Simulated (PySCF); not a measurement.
# BH3F− (SMILES [BH3-]F) at 6 levels

Wanted: a comparison of 6 runs (B2PLYP/STO-6G, M06-2X/STO-6G, UPBE0/STO-6G, UMP2/STO-6G, NEVPT2(2,2)/STO-6G, UCCSD(T)/STO-6G) of BH3F−. The job is set up through a Python script.

Program for the calculation: PySCF 2.14.0.

2 further runs of the same task are left out: 2 set aside as unsound or not needed.

## 1. The structure to begin with

BH3F−: 5 atoms, total charge -1, spin state singlet. SMILES: `[BH3-]F`. The B1–H5 distance was set to 1.474 Å, away from the relaxed value.

Bond lengths: B1–F2 1.447 Å, B1–H3 1.227 Å, B1–H4 1.228 Å. Angles: F2–B1–H3 108.4°, F2–B1–H4 108.4°, H3–B1–H4 110.7°.

## 2. A single-point energy at B2PLYP/STO-6G (run 1)

input.xyz

```xyz
5
BFH3
B     -0.147312    -0.179993     0.030057
F      0.743988    -0.927183     0.890917
H     -1.178902     0.054937     0.652047
H     -0.386122    -0.860563    -0.963593
H      0.522090     1.075700    -0.353640
```

job.py

```python
from pyscf import gto, dft, mp

molecule = gto.M(
    atom='input.xyz',
    basis='sto-6g',
    spin=0,
    max_memory=1860,
    verbose=4,
    charge=-1,
)

myscf = dft.RKS(molecule, xc='0.53*HF + 0.47*B88, 0.73*LYP')
myscf.conv_tol = 1e-10
myscf.grids.level = 5
myscf.kernel()
if not myscf.converged:
    myscf = myscf.newton().run(myscf.mo_coeff, myscf.mo_occ)

pt = mp.MP2(myscf, frozen=2).run()
e_tot = myscf.e_tot + 0.27 * pt.e_corr
print('PT2 part  %.8f' % (0.27 * pt.e_corr))
print('Final energy', e_tot)
```

The run is started by

```
$ OMP_NUM_THREADS=1 python job.py
```

The program printed:

```text
PySCF version 2.14.0

[... 71 lines left out ...]
converged SCF energy = -125.622843345887
[... 1 line left out ...]
******** <class 'pyscf.mp.mp2.RMP2'> ********
nocc = 7, nmo = 11
frozen orbitals 2
E(RMP2) = -125.702495299265  E_corr = -0.0796519533783625
E(SCS-RMP2) = -125.71240735401  E_corr = -0.0895640081229028
E_corr(same-spin) = -0.00694423376669107
E_corr(oppo-spin) = -0.0727077196116715
PT2 part  -0.02150603
Final energy -125.64434937329901
```

It took 2.9 s on 1 thread of AMD EPYC 7R43 (Zen 3), shared host; peak memory 0.17 GiB.

## 3. The energy at M06-2X/STO-6G (run 2)

run.py

```python
from pyscf import gto, dft

mol = gto.M(
    atom='''
B       -0.147312      -0.179993       0.030057
F        0.743988      -0.927183       0.890917
H       -1.178902       0.054937       0.652047
H       -0.386122      -0.860563      -0.963593
H        0.522090       1.075700      -0.353640
''',
    basis='sto-6g',
    charge=-1,
    verbose=3,
    max_memory=1860,
)

ks = dft.RKS(mol)
ks.xc = 'm06-2x'
ks.conv_tol = 1e-10
ks.grids.level = 5
ks.kernel()
if not ks.converged:
    ks = ks.newton().run(ks.mo_coeff, ks.mo_occ)

e_final = ks.e_tot
print('E(%s) = %.9f' % ('M06-2X', e_final))
```

The run is started by

```
$ OMP_NUM_THREADS=1 python run.py
```

The program printed:

```text
converged SCF energy = -125.781572573309
E(M06-2X) = -125.781572573
```

Run time: 3.3 s. Hardware: 1 thread of AMD EPYC 7R43 (Zen 3), shared host; peak memory 0.17 GiB.

Runs 3 to 4 aren't shown in full; the table further down has their settings and results.

## 4. The energy at NEVPT2(2,2)/STO-6G (run 5)

start.xyz

```xyz
5

B     -0.147312    -0.179993     0.030057
F      0.743988    -0.927183     0.890917
H     -1.178902     0.054937     0.652047
H     -0.386122    -0.860563    -0.963593
H      0.522090     1.075700    -0.353640
```

run.py

```python
import numpy
from pyscf import gto, scf, mp, mcscf, mrpt

mol = gto.M(
    atom='start.xyz',
    max_memory=1860,
    basis='sto-6g',
    charge=-1,
    verbose=3,
)

mf = mol.RHF()
mf.conv_tol = 1e-10
mf.kernel()
if not mf.converged:
    mf = mf.newton().run(mf.mo_coeff, mf.mo_occ)

pt = mp.MP2(scf.addons.convert_to_uhf(mf)).run()
noons, natorbs = mcscf.addons.make_natural_orbitals(pt)
print('natural occupations', numpy.round(noons[:40], 4))
cas = mcscf.CASSCF(mf, 2, 2)
cas.fix_spin_(ss=0.0)
cas.natorb = True
cas.kernel(natorbs)
e_pt2 = mrpt.NEVPT(cas).kernel()
energy = cas.e_tot + e_pt2
print(f'total energy: {energy:.8f} hartree')
```

The run is started by

```
$ OMP_NUM_THREADS=1 python run.py
```

The program printed:

```text
converged SCF energy = -125.205524853534
E(UMP2) = -125.266068141405  E_corr = -0.060543287870309
E(SCS-UMP2) = -125.274214033893  E_corr = -0.0686891803582361
natural occupations [2.     1.9999 1.9997 1.9982 1.9976 1.9916 1.9895 1.9871 1.9838 0.018
 0.0136 0.0107 0.0103]
CASSCF energy = -125.226892236237
CASCI E = -125.226892236237  E(CI) = -0.811601768931610  S^2 = 0.0000000
Sr    (-1)',   E = -0.00000000010986
Si    (+1)',   E = 0.00000000025583
Sijrs (0)  ,   E = -0.03753575049651
Sijr  (+1) ,   E = -0.00456494147397
Srsi  (-1) ,   E = -0.00093291300119
Srs   (-2) ,   E = -0.00015107375275
Sij   (+2) ,   E = -0.00041514258083
Sir   (0)' ,   E = -0.00291093169693
Nevpt2 Energy = -0.046510752856210
total energy: -125.27340299 hartree
```

Wall time 0.95 s (1 thread of AMD EPYC 7R43 (Zen 3), shared host); peak memory 0.12 GiB.

## 5. A single-point energy at UCCSD(T)/STO-6G (run 6)

run.py

```python
from pyscf import gto, scf, cc

mol = gto.M(
    atom='''
B     -0.278379    -0.340137     0.056799
F      1.405934    -1.752122     1.683589
H     -2.227802     0.103816     1.232190
H     -0.729665    -1.626228    -1.820927
H      0.986607     2.032778    -0.668283
''',
    max_memory=1860,
    verbose=4,
    unit='bohr',
    charge=-1,
    basis='sto-6g',
)

myscf = scf.UHF(mol)
myscf.conv_tol = 1e-10
myscf.kernel()
if not myscf.converged:
    myscf = myscf.newton().run(myscf.mo_coeff, myscf.mo_occ)
for _ in range(3):
    mo, _, stable, _ = myscf.stability(return_status=True)
    if stable:
        break
    myscf.kernel(myscf.make_rdm1(mo, myscf.mo_occ))

mycc = cc.CCSD(myscf, frozen=2)
mycc.kernel()
e_t = mycc.ccsd_t()
e_tot = mycc.e_tot + e_t
print(f'total energy: {e_tot:.8f} hartree')
```

The run is started by

```
$ OMP_NUM_THREADS=1 python run.py
```

The program printed:

```text
PySCF version 2.14.0

[... 85 lines left out ...]
converged SCF energy = -125.205524914015  <S^2> = 7.1267436e-12  2S+1 = 1
[... 14 lines left out ...]
Init t2, MP2 energy = -0.059893950164325
[... 11 lines left out ...]
UCCSD converged
[... 2 lines left out ...]
total energy: -125.29000781 hartree
```

Run time: 1.1 s. Hardware: 1 thread of AMD EPYC 7R43 (Zen 3), shared host; peak memory 0.12 GiB.

## 6. Overview of the runs

```tsv
run	level	frozen core orbitals	follow instability	energy (Eh)	HOMO energy (eV)	LUMO energy (eV)	HOMO–LUMO gap (eV)	wall time
1	B2PLYP/STO-6G	2	–	-125.644349	2.21	19.99	17.77	2.9 s
2	M06-2X/STO-6G	–	–	-125.781573	2.30	19.26	16.96	3.3 s
3	UPBE0/STO-6G	–	yes	-125.699278	4.18	18.16	13.98	13 s
4	UMP2/STO-6G	2	yes	-125.265419	-0.69	23.40	24.08	0.93 s
5	NEVPT2(2,2)/STO-6G	–	–	-125.273403	-0.69	23.40	24.08	0.95 s
6	UCCSD(T)/STO-6G	2	yes	-125.290008	-0.69	23.40	24.08	1.1 s
```

## 7. Results

| quantity | value |
| --- | --- |
| run 6: total energy | -125.29001 Eh |
| run 6: HOMO energy (Hartree–Fock orbitals) | -0.69 eV |
| run 6: LUMO energy (Hartree–Fock orbitals) | 23.40 eV |
| run 6: HOMO–LUMO gap (to an unbound level, set by the basis) | 24.08 eV |
| run 6: correlation energy (2 core orbitals frozen) | -84.5 mEh |
| run 6: (T) correction | -1.27 mEh |
| run 6: T1 diagnostic | 0.008 |

**Reading.** Over runs 1, 2, 3 the HOMO–LUMO gap runs from 13.98 eV (UPBE0/STO-6G) to 17.77 eV (B2PLYP/STO-6G). The empty levels of an anion lie above zero and hang on the basis. A double hybrid's value is that of its SCF part. Totals of different functionals can't be ranked against each other. In runs 1, 2, 3 the HOMO lies above zero, so the outermost electron may be held by the basis alone. In runs 1, 2, 3, 4, 5, 6 the basis is minimal, so the values are rough. All runs together took 22 s, the longest 13 s.
